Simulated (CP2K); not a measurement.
# CH3NO (formaldoxime): PBE0/TZV2P-MOLOPT-PBE0-GTH (core potential)

Aim: the energy change on altering one bond length of CH3NO (formaldoxime) at PBE0/TZV2P-MOLOPT-PBE0-GTH (core potential), from 2 runs. 

The calculation is run with CP2K 2026.2.

2 further runs of the same task are left out: 2 set aside as unsound or not needed.

### 1 The system as given

The species is CH3NO (6 atoms), meant as a singlet with charge 0. As SMILES, `C=NO`. Geometry: relaxed at PBE0-D4/def2-TZVP. This is one conformer, not always the lowest.

Bond lengths: C1–N2 1.263 Å, N2–O3 1.378 Å, C1–H4 1.083 Å, C1–H5 1.089 Å, O3–H6 0.961 Å. Angles: C1–N2–O3 112.0°, N2–C1–H4 116.5°, N2–C1–H5 122.7°, N2–O3–H6 103.2°, H4–C1–H5 120.7°.

### 2 The energy at PBE0/TZV2P-MOLOPT-PBE0-GTH (core potential)

Input file molecule.inp:

```
&FORCE_EVAL
    METHOD QS
    &DFT
        BASIS_SET_FILE_NAME BASIS_MOLOPT_UZH
        BASIS_SET_FILE_NAME BASIS_ADMM_UZH
        POTENTIAL_FILE_NAME POTENTIAL_UZH
        &QS
            METHOD GPW
            EPS_DEFAULT 1.0E-10
        &END QS
        &MGRID
            CUTOFF 400
            REL_CUTOFF 50
            NGRIDS 4
        &END MGRID
        &POISSON
            PERIODIC NONE
            POISSON_SOLVER MULTIPOLE
        &END POISSON
        &SCF
            SCF_GUESS ATOMIC
            EPS_SCF 1.0E-06
            MAX_SCF 40
            &OT
                MINIMIZER DIIS
                PRECONDITIONER FULL_SINGLE_INVERSE
            &END OT
            &OUTER_SCF
                EPS_SCF 1.0E-06
                MAX_SCF 10
            &END OUTER_SCF
        &END SCF
        &XC
            &XC_FUNCTIONAL
                &PBE
                    SCALE_X 0.75
                    SCALE_C 1.0
                &END PBE
            &END XC_FUNCTIONAL
            &HF
                FRACTION 0.25
                &SCREENING
                    EPS_SCHWARZ 1.0E-09
                &END SCREENING
                &MEMORY
                    MAX_MEMORY 1050
                &END MEMORY
            &END HF
        &END XC
        &AUXILIARY_DENSITY_MATRIX_METHOD
            ADMM_TYPE ADMMS
            EXCH_CORRECTION_FUNC PBEX
        &END AUXILIARY_DENSITY_MATRIX_METHOD
        &PRINT
            &MOMENTS
                PERIODIC F
                REFERENCE COM
                MAX_MOMENT 1
            &END MOMENTS
            &MO_CUBES
                NLUMO 1
                NHOMO -1
                WRITE_CUBE F
            &END MO_CUBES
            &HIRSHFELD OFF
            &END HIRSHFELD
        &END PRINT
    &END DFT
    &SUBSYS
        &CELL
            ABC 10 9.1 9.3
            PERIODIC NONE
        &END CELL
        &COORD
            UNIT bohr
            C     -1.2121837     0.5197881    -1.0006100
            N     -0.1140828    -1.1119149     0.3514135
            O      2.0637510    -0.1778799     1.4321289
            H     -2.9438343    -0.0693907    -1.9188090
            H     -0.4849982     2.4286949    -1.2528128
            H      2.6913290    -1.5893164     2.3886705
        &END COORD
        &TOPOLOGY
            &CENTER_COORDINATES
            &END CENTER_COORDINATES
        &END TOPOLOGY
        &KIND C
            BASIS_SET ORB TZV2P-MOLOPT-PBE0-GTH-q4
            BASIS_SET AUX_FIT admm-tzp-q4
            POTENTIAL GTH-PBE0-q4
        &END KIND
        &KIND N
            BASIS_SET ORB TZV2P-MOLOPT-PBE0-GTH-q5
            BASIS_SET AUX_FIT admm-tzp-q5
            POTENTIAL GTH-PBE0-q5
        &END KIND
        &KIND O
            BASIS_SET ORB TZV2P-MOLOPT-PBE0-GTH-q6
            BASIS_SET AUX_FIT admm-tzp-q6
            POTENTIAL GTH-PBE0-q6
        &END KIND
        &KIND H
            BASIS_SET ORB TZV2P-MOLOPT-PBE0-GTH-q1
            BASIS_SET AUX_FIT admm-tzp-q1
            POTENTIAL GTH-PBE0-q1
        &END KIND
    &END SUBSYS
&END FORCE_EVAL
&GLOBAL
    PROJECT_NAME molecule
    RUN_TYPE ENERGY
    PRINT_LEVEL MEDIUM
&END GLOBAL
```

Launch:

```console
OMP_NUM_THREADS=1 cp2k.psmp -i molecule.inp > molecule.out 2>&1
```

Standard output (excerpt; [...] marks lines left out):

```text
CP2K| version string:                                       CP2K version 2026.2
[...]
 GLOBAL| Method name                                                        CP2K
[...]
 GLOBAL| Run type                                                         ENERGY
[...]
 DFT| Spin restricted Kohn-Sham (RKS) calculation                            RKS
 DFT| Multiplicity                                                             1
[...]
 DFT| Charge                                                                   0
[...]
 FUNCTIONAL| PBE:
 QS| Method:                                                                 GPW
[...]
 QS| Density cutoff [a.u.]:                                                200.0
[...]
 QS| Relative density cutoff [a.u.]:                                        25.0
[...]
                             - Atoms:                                          6
[...]
                             - Spherical basis functions:                    129
[...]
 Number of electrons:                                                         18
[...]
     1 OT DIIS     0.80E-01    3.7     0.15817679       -30.6081429507 -3.06E+01
[...]
    37 OT DIIS     0.80E-01    2.1     0.00000094       -33.3451578457 -1.91E-10
  *** SCF run converged in    37 steps ***
[...]
  Overlap energy of the core charge distribution:               0.00000142842842
  Self energy of the core charge distribution:                -83.48120771783474
  Core Hamiltonian energy:                                     24.60553327175536
  Hartree energy:                                              34.28279885585361
  Exchange-correlation energy:                                 -6.73881975648939
  Hartree-Fock Exchange energy:                                -2.01346392743629
  Total energy:                                               -33.34515784572302
[...]
                     Mulliken Population Analysis
 #  Atom  Element  Kind  Atomic population                           Net charge
       1     C        1          4.054504                             -0.054504
       2     N        2          5.085117                             -0.085117
       3     O        3          6.149626                             -0.149626
       4     H        4          0.925422                              0.074578
       5     H        4          0.937829                              0.062171
       6     H        4          0.847502                              0.152498
 # Total charge                             18.000000                  0.000000
[...]
  Dipole moment [Debye]
    X= -0.7801127E-01 Y=  0.2129697E+00 Z= -0.1300248E+00  Total=      0.2614351
[...]
 HOMO - LUMO gap [eV] :    7.526921
 ENERGY| Total FORCE_EVAL ( QS ) energy [hartree]            -33.345157845723023
[...]
```

Run time: 83 s. Hardware: 1 thread of Arm Neoverse V1, shared host; peak memory 0.88 GiB.

### 3 The distorted shape

Input file molecule.xyz:

```xyz
6

C     -0.183261     0.430958    -0.286543
N      0.397829    -0.432502     0.428917
O      1.550289     0.061768     1.000807
H     -1.557810    -0.036720    -1.015390
H      0.201549     1.441108    -0.420003
H      1.882389    -0.685132     1.506987
```

Input file run.inp:

```
&GLOBAL
 PROJECT run
 RUN_TYPE ENERGY
 PRINT_LEVEL MEDIUM
&END GLOBAL

&FORCE_EVAL
 METHOD QUICKSTEP
 &DFT
  BASIS_SET_FILE_NAME BASIS_MOLOPT_UZH
  BASIS_SET_FILE_NAME BASIS_ADMM_UZH
  POTENTIAL_FILE_NAME POTENTIAL_UZH
  # Quickstep
  &QS
   METHOD GPW
   EPS_DEFAULT 1.0E-10
  &END QS
  &MGRID
   CUTOFF 400
   REL_CUTOFF 50
   NGRIDS 4
  &END MGRID
  # no periodic images
  &POISSON
   PERIODIC NONE
   POISSON_SOLVER MULTIPOLE
  &END POISSON
  # self-consistent field
  &SCF
   SCF_GUESS ATOMIC
   EPS_SCF 1.0E-06
   MAX_SCF 100
   ADDED_MOS 3
   &DIAGONALIZATION
    ALGORITHM STANDARD
   &END DIAGONALIZATION
   &MIXING
    METHOD DIRECT_P_MIXING
    ALPHA 0.4
   &END MIXING
  &END SCF
  # exchange and correlation
  &XC
   &XC_FUNCTIONAL
    &PBE
     SCALE_X 0.75
     SCALE_C 1.0
    &END PBE
   &END XC_FUNCTIONAL
   # exact exchange
   &HF
    FRACTION 0.25
    &SCREENING
     EPS_SCHWARZ 1.0E-09
    &END SCREENING
    &MEMORY
     MAX_MEMORY 1050
    &END MEMORY
   &END HF
  &END XC
  &AUXILIARY_DENSITY_MATRIX_METHOD
   ADMM_TYPE ADMMS
   EXCH_CORRECTION_FUNC PBEX
  &END AUXILIARY_DENSITY_MATRIX_METHOD
  # extra output
  &PRINT
   &MOMENTS
    PERIODIC F
    REFERENCE COM
    MAX_MOMENT 1
   &END MOMENTS
   &MO ON
    ENERGIES T
    OCCUPATION_NUMBERS T
    NDIGITS 6
    &EACH
     QS_SCF 0
    &END EACH
    ADD_LAST NUMERIC
   &END MO
   &HIRSHFELD OFF
   &END HIRSHFELD
  &END PRINT
 &END DFT
 &SUBSYS
  # vacuum box
  &CELL
   ABC 10.4 9.1 9.5
   PERIODIC NONE
  &END CELL
  &TOPOLOGY
   COORD_FILE_NAME molecule.xyz
   COORD_FILE_FORMAT XYZ
   &CENTER_COORDINATES
   &END CENTER_COORDINATES
  &END TOPOLOGY
  &KIND C
   BASIS_SET ORB TZV2P-MOLOPT-PBE0-GTH-q4
   BASIS_SET AUX_FIT admm-tzp-q4
   POTENTIAL GTH-PBE0-q4
  &END KIND
  &KIND N
   BASIS_SET ORB TZV2P-MOLOPT-PBE0-GTH-q5
   BASIS_SET AUX_FIT admm-tzp-q5
   POTENTIAL GTH-PBE0-q5
  &END KIND
  &KIND O
   BASIS_SET ORB TZV2P-MOLOPT-PBE0-GTH-q6
   BASIS_SET AUX_FIT admm-tzp-q6
   POTENTIAL GTH-PBE0-q6
  &END KIND
  &KIND H
   BASIS_SET ORB TZV2P-MOLOPT-PBE0-GTH-q1
   BASIS_SET AUX_FIT admm-tzp-q1
   POTENTIAL GTH-PBE0-q1
  &END KIND
 &END SUBSYS
&END FORCE_EVAL
```

Launch:

```console
OMP_NUM_THREADS=1 cp2k.psmp run.inp > run.out
```

Standard output (excerpt; [...] marks lines left out):

```text
CP2K| version string:                                       CP2K version 2026.2
[...]
 GLOBAL| Method name                                                        CP2K
[...]
 GLOBAL| Run type                                                         ENERGY
[...]
 DFT| Spin restricted Kohn-Sham (RKS) calculation                            RKS
 DFT| Multiplicity                                                             1
[...]
 DFT| Charge                                                                   0
[...]
 FUNCTIONAL| PBE:
 QS| Method:                                                                 GPW
[...]
 QS| Density cutoff [a.u.]:                                                200.0
[...]
 QS| Relative density cutoff [a.u.]:                                        25.0
[...]
                             - Atoms:                                          6
[...]
                             - Spherical basis functions:                    129
[...]
 Number of electrons:                                                         18
[...]
     1 P_Mix/Diag. 0.40E+00    3.5     2.77637673       -30.3306428531 -3.03E+01
[...]
    17 DIIS/Diag.  0.78E-06    2.1     0.00000062       -33.2637570827 -9.20E-12
  *** SCF run converged in    17 steps ***
[...]
  Overlap energy of the core charge distribution:               0.00000100277476
  Self energy of the core charge distribution:                -83.48120771783474
  Core Hamiltonian energy:                                     24.27221221149219
  Hartree energy:                                              34.55727090117250
  Exchange-correlation energy:                                 -6.63770751629067
  Hartree-Fock Exchange energy:                                -1.97432596400108
  Total energy:                                               -33.26375708268704
[...]
  Dipole moment [Debye]
    X=  0.1346470E+00 Y=  0.2043952E+00 Z=  0.1537728E-01  Total=      0.2452420
 ENERGY| Total FORCE_EVAL ( QS ) energy [hartree]            -33.263757082687036
[...]
```

Wall time 39 s (1 thread of Arm Neoverse V1, shared host); peak memory 0.88 GiB.

### 4 Results

Level: PBE0/TZV2P-MOLOPT-PBE0-GTH (core potential).

```
                                                         quantity         value
                                        first shape: total energy  -33.34516 Eh
                                       first shape: dipole moment        0.26 D
                                         first shape: HOMO energy      -7.80 eV
                                         first shape: LUMO energy      -0.27 eV
                                       first shape: HOMO–LUMO gap       7.53 eV
                                    distorted shape: total energy  -33.26376 Eh
                                   distorted shape: dipole moment        0.25 D
                                     distorted shape: HOMO energy      -7.89 eV
                                     distorted shape: LUMO energy      -0.51 eV
                                   distorted shape: HOMO–LUMO gap       7.39 eV
energy change with the C1–H4 bond stretched from 1.083 to 1.625 Å      2.215 eV
```

In words: With the C1–H4 bond stretched from 1.083 to 1.625 Å the energy rises by 2.22 eV (51 kcal/mol).
